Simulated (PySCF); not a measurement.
## Checking a proposed structure

A compound C4H5F gives the data below (simulated from a calculation) and was assigned the structure `C=C=CCF`.

¹³C{¹H} NMR (computed): δ 94.7 (C, d, J = 10.9 Hz), 78.3 (C, d, J = 19.8 Hz), 64.7 (CH2, d, J = 241.1 Hz), 3.5 (CH3).

¹H NMR (400 MHz, computed): δ 4.55 (dq, J = 55.2, 3.4 Hz, 2H), 1.90 (dt, J = 9.3, 3.4 Hz, 3H).

[PySCF 2.14: HF/pcSseg-2 with gauge-including orbitals; coordinates at the PBE0-D3(BJ)/def2-SVP level; B3LYP/pcJ-1 coupling constants (spin–dipole term only in couplings to heteroatoms); a single conformation; one averaged value for each set of equivalent atoms; non-relativistic Hamiltonian; isolated molecule]

Chemical shifts δ = σref − σ; TMS for ¹H (σref 31.68), ¹³C (σref 191.47), all at this level.

(1) Compare with the shifts computed for the proposed structure, pairing carbons in order of shift.

(2) Which isomer fits?

## Answers

(1) Atom-mapped SMILES (the numbers label the heavy atoms): `[CH2:1]=[C:2]=[CH:3][CH2:4][F:5]`. Each H is labelled by its parent atom.

```
atom  computed for proposal  given list  difference
  C2                  231.2        94.7      +136.5
  C3                   94.3        78.3       +16.0
  C1                   81.1        64.7       +16.4
  C4                   76.3         3.5       +72.8
```

The rms difference is 78.2 ppm and the largest +136.5 ppm at C2 (central carbon of an allene). The carbon types in order of shift don't match either: C, CH, CH2, CH2 for the proposal against C, C, CH2, CH3 in the data. The proposal doesn't fit.

(2) `CC#CCF`.

Carbon types of the structure: 2 × C, 1 × CH2, 1 × CH3, which accounts for all hydrogens. δC 94.7, 78.3: alkyne carbon; sp carbons lie upfield of alkene carbons because the cylindrical π system leaves one tensor component strongly shielded. δC 64.7: propargylic sp3 CH2 bonded to F; deshielded by the electronegative neighbour. δC 3.5: propargylic methyl carbon; aliphatic region, no heteroatom directly attached. δH 4.55: hydrogen on a propargylic sp3 CH2 bonded to F; its carbon carries F, an electronegative neighbour.

This is the structure that produced the data.

C–F couplings over four or more bonds (about 3 Hz to the para carbon of a fluoroarene) are left out. Common functionals overestimate the size of one-bond C–F couplings by tens of Hz; these are unscaled. Splittings below 1 Hz are ignored in the labels, and close J values are merged. Shifts are as computed, not scaled to solution data. Of 1211 compounds with measured shifts, 218 miss one by over three times the rms of a fit or turn the order of signals round; such compounds aren't used in these exercises.

Wall-clock times with 10 atoms in the input: HF/pcSseg-2 NMR shielding (2 runs), 10 to 12 s each; B3LYP/pcJ-1 indirect spin-spin coupling, 13 s. They ran on one thread (processor not recorded). The times give a sense of scale, and aren't a controlled comparison.
